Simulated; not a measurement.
How the band gap of solid bromine moves with the method

No measured gap is used here.

```
level (code)                 value (eV)  cell (Å³/atom)
------------------------  -------------  --------------
LDA                       1.48           34.23
LDA+SOC          1.35 (direct)           34.23
PBE                        [?]           34.23
PBEsol+SOC       1.43 (direct)           34.23
PBE-D3(BJ)                1.32           31.05
r²SCAN-D4                 1.67           31.58
HSE06            2.94 (direct)           40.05
G0W0@PBEsol+SOC            [?]           34.23
```

Task: Fill in the missing entries.

Result: 
- PBE, value (eV): 1.62
- G0W0@PBEsol+SOC, value (eV): 2.89 ± 0.004

Computed values are for a static lattice. Spin–orbit coupling is included only where a level's name says +SOC; with heavier elements it mostly lowers gaps and can invert bands.  The ± on the G0W0 gap covers only the basis extrapolation and the last step in k mesh, not the method's own miss. PBE-D3(BJ), r²SCAN-D4: the gap is read on the k mesh or supercell of the run alone and can be too large. HSE06: the cell comes from a level without a dispersion term, which matters for the spacing of layers, chains or molecules. Values are at the measured cell (atoms relaxed with PBEsol); PBE-D3(BJ) at the level's own equilibrium cell; r²SCAN-D4 at the level's own equilibrium cell; HSE06 at the level's own equilibrium cell. Cutoffs and k meshes differ between the levels. The program's density-functional and Hartree–Fock values are scalar-relativistic unless marked +SOC, with PAW data made under PBE.
